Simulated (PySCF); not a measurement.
Bonds (- single, = double, # triple, : aromatic): C1-C2, C2-C3, C2-S4. C1 carries H5, H6, H7; C2 carries H8; C3 carries H9, H10, H11; S4 carries H12.

GIAO shifts from PySCF 2.14 on PBE0-D3(BJ)/def2-TZVP geometries (one conformer, non-relativistic, equivalent nuclei averaged), against TMS at the same level and in the same medium; PCM means IEF-PCM chloroform.

Measured (solution, not stated per compound (mostly CDCl3 or CCl4); Pretsch, Buehlmann, Badertscher, Structure Determination of Organic Compounds, 4th ed. (2009)): C2 29.9, C1/C3 27.4, H8 3.16, H5/H6/H7/H9/H10/H11 1.34 ppm.

Which unscaled values do B97-2/pcSseg-2, gas; WP04/pcSseg-2, PCM; wB97X-D/pcSseg-2, PCM give, and how close are they?

## Answers


| atoms | measured | B97-2/pcSseg-2, gas | WP04/pcSseg-2, PCM | wB97X-D/pcSseg-2, PCM |
| --- | --- | --- | --- | --- |
| C2 | 29.9 | 39.6 | 44.7 | 38.7 |
| C1/C3 | 27.4 | 32.3 | 32.2 | 32.4 |
| H8 | 3.16 | 2.58 | 2.61 | 2.65 |
| H5/H6/H7/H9/H10/H11 | 1.34 | 1.35 | 1.34 | 1.34 |

Mean absolute error for ¹³C: B97-2/pcSseg-2, gas 7.3, WP04/pcSseg-2, PCM 9.8, wB97X-D/pcSseg-2, PCM 6.9 ppm.

Mean absolute error for ¹H: B97-2/pcSseg-2, gas 0.30, WP04/pcSseg-2, PCM 0.28, wB97X-D/pcSseg-2, PCM 0.26 ppm.

Wall time of the runs with 12 atoms in the input: B97-2/pcSseg-2 NMR shielding, 52 s; WP04/pcSseg-2 NMR shielding, 53 s; wB97X-D/pcSseg-2 NMR shielding, 67 s. They ran on one thread of Arm Neoverse N1. Each time covers all that its run computed. The hosts were shared with other jobs, which can slow a run.
